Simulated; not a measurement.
The gradient vanishes at this geometry of C2H3Cl.

```xyz
6

C      0.5470     0.2356     0.0274
Cl     1.8360    -0.8984     0.2760
C     -0.7342    -0.1122    -0.0590
H      0.9028     1.2630    -0.0500
H     -1.4882     0.6598    -0.2163
H     -1.0633    -1.1478     0.0219
```
Charge 0, spin multiplicity 1.

Minimum or saddle, according to PBE/def2-TZVP, restricted as run?

Minimum. Harmonic wavenumbers (cm⁻¹): 388, 619, 702, 874, 939, 1007 (the lowest ones).
